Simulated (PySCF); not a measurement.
# C₃H₄ (charge 0, multiplicity 1)

Computed with PBE0-D3(BJ)/def2-TZVP (PySCF). In this run the drawn structure, singlet vinylcarbene [CH]C=C, closed its ring to cyclopropene (C1=CC1). The values and the cost are those of a single-point calculation on cyclopropene at the geometry below.

```json
{
  "HOMO": "-7.23 eV",
  "dipole_moment": "0.49 D",
  "LUMO": "0.13 eV",
  "HOMO–LUMO gap": "7.36 eV",
  "total_energy": "-116.5197 Ha",
  "cost": "around 13 core-seconds (rough)"
}
```

```xyz
7

C      0.6715    -0.2196    -0.5197
C      0.4710     0.5579     0.4862
C     -0.7252    -0.2155     0.0215
H      1.3344    -0.6277    -1.2632
H      0.8430     1.2747     1.1977
H     -1.0792    -1.0639     0.6080
H     -1.5155     0.2942    -0.5304
```
